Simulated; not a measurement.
Relaxation of C4H6ClF (12 atoms, charge 0, multiplicity 1), to a largest force component of 0.02 eV/Å in at most 50 steps.

Level of theory: RKS PBE0-D4/def2-SVP.

```xyz
12
Properties=species:S:1:pos:R:3
C -0.827 -1.210 -0.579
C -0.140 -0.178 -0.060
C 0.813 -0.443 1.032
C -0.195 1.276 -0.496
F -1.374 1.446 -1.282
Cl 1.154 1.787 -1.428
H -0.752 -2.193 -0.256
H -1.557 -0.952 -1.388
H 1.869 -0.183 0.772
H 0.842 -1.495 1.377
H 0.591 0.158 1.949
H -1.029 0.244 -0.529
```

**Question.** Where does it end, and by what steps?

**Answer.** The forces met the threshold. After 28 steps the energy has fallen by 6.755 eV; H12 moved furthest, 1.77 Å. Parted: C2–H12 (1.09 → 2.15 Å). Joined: C1–H12 (1.47 → 1.10 Å).

```tsv
step	energy less start (eV)	largest force component (eV/Å)	accepted
0	0.0000	4.137	yes
1	-0.6511	2.723	yes
2	-1.0326	1.576	yes
3	-1.6949	2.403	yes
4	-2.6228	3.023	yes
5	-3.5856	2.469	yes
6	-4.7147	2.712	yes
7	-5.6150	2.580	yes
8	-6.1806	1.683	yes
9	-6.5126	1.029	yes
10	-6.5036	1.170	no
11	-6.5906	0.495	yes
12	-6.6490	0.241	yes
13	-6.6732	0.105	yes
14	-6.6788	0.117	yes
15	-6.6946	0.126	yes
16	-6.6871	0.516	no
17	-6.7052	0.156	yes
18	-6.7156	0.186	yes
19	-6.7150	0.480	no
20	-6.7245	0.115	yes
21	-6.7318	0.089	yes
22	-6.7347	0.225	yes
23	-6.7366	0.445	yes
24	-6.7534	0.086	yes
25	-6.7541	0.065	yes
26	-6.7551	0.035	yes
27	-6.7554	0.024	yes
28	-6.7555	0.012	yes
```

```xyz
12
Properties=species:S:1:pos:R:3
C -1.229 -0.919 -0.338
C -0.030 -0.035 -0.175
C 0.872 -0.310 0.984
C 0.194 0.950 -1.050
F -0.608 1.191 -2.080
Cl 1.516 2.053 -1.016
H -0.919 -1.973 -0.441
H -1.832 -0.649 -1.214
H 1.713 0.393 1.035
H 1.279 -1.333 0.920
H 0.311 -0.249 1.931
H -1.873 -0.863 0.556
```

Whether the end is a true minimum wasn't checked by a vibrational analysis.

Run time: 46 s on 2 threads of AMD EPYC 9R45 96-Core Processor (Zen 5), on a shared host, peak memory 0.3 GiB.
